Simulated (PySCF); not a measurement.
Molecule: `COC1C=C1`, C4H6O.

Atoms are numbered as in `[CH3:1][O:2][CH:3]1[CH:4]=[CH:5]1`. Hydrogens are named by the atom that carries them.

Geometry PBE0-D3(BJ)/def2-SVP throughout; GIAO in PySCF 2.14.0 with density-fitted response routines, gas phase, one conformer, non-relativistic; equivalent atoms averaged; basis pcSseg-2.

Q: How do the shifts δ (against TMS, H2O at the same level) depend on the functional? (ppm; last column core-seconds on shared hosts with different chips, so compare them loosely; the GGAs took longer than the global hybrids here, which isn't the general rule, and the cause wasn't traced)

A: 
| functional | kind | C4/C5 | C1 | C3 | O2 | H(C4)/H(C5) | H(C3) | H(C1) | core-s |
| --- | --- | --- | --- | --- | --- | --- | --- | --- | --- |
| HF | Hartree–Fock | 131.9 | 51.5 | 44.0 | 29.7 | 8.05 | 3.51 | 3.05 | 12 |
| LDA | LDA | 138.2 | 58.6 | 60.8 | 65.6 | 7.95 | 3.85 | 3.39 | 30 |
| PBE | GGA | 131.8 | 58.1 | 58.9 | 66.1 | 7.83 | 3.82 | 3.34 | 38 |
| BLYP | GGA | 131.1 | 58.5 | 58.9 | 70.5 | 7.81 | 3.84 | 3.39 | 38 |
| BP86 | GGA | 131.4 | 58.3 | 58.9 | 63.8 | 7.81 | 3.82 | 3.34 | 38 |
| OPBE | GGA | 127.2 | 56.7 | 57.1 | 60.3 | 7.75 | 3.80 | 3.26 | 38 |
| KT2 | GGA | 124.0 | 56.4 | 56.9 | 65.9 | 7.78 | 3.86 | 3.29 | 36 |
| KT3 | GGA | 121.8 | 56.1 | 56.0 | 66.4 | 7.71 | 3.83 | 3.26 | 38 |
| B97-D | GGA | 126.7 | 57.6 | 57.3 | 63.3 | 7.76 | 3.83 | 3.34 | 36 |
| B3LYP | global hybrid | 132.4 | 57.1 | 56.0 | 60.0 | 7.85 | 3.74 | 3.28 | 34 |
| PBE0 | global hybrid | 132.9 | 56.5 | 55.3 | 53.9 | 7.87 | 3.70 | 3.22 | 24 |
| mPW1PW91 | global hybrid | 132.8 | 56.6 | 55.3 | 53.1 | 7.85 | 3.70 | 3.21 | 22 |
| WP04 | global hybrid | 129.9 | 58.1 | 56.9 | 56.4 | 7.50 | 3.64 | 3.11 | 28 |
| B97-2 | global hybrid | 129.5 | 56.3 | 54.9 | 53.9 | 7.80 | 3.71 | 3.22 | 26 |
| BHandHLYP | global hybrid | 133.2 | 55.0 | 51.5 | 47.9 | 7.93 | 3.63 | 3.17 | 26 |
| CAM-B3LYP | range-separated hybrid | 135.6 | 56.8 | 54.5 | 53.9 | 7.94 | 3.70 | 3.29 | 35 |
| wB97X-D | range-separated hybrid | 134.3 | 56.8 | 54.7 | 48.9 | 7.89 | 3.66 | 3.23 | 32 |
| LC-wPBE | range-separated hybrid | 138.9 | 56.9 | 53.8 | 42.4 | 7.92 | 3.62 | 3.23 | 42 |

Q: Which nucleus moves most, in ppm?

A: O2 (ether oxygen): from 29.7 ppm with HF to 70.5 ppm with BLYP. The smallest spread is 0.35 ppm, at H(C1). Proton shifts span only some 12 ppm, so a few tenths of a ppm matter as much there as several ppm in carbon.
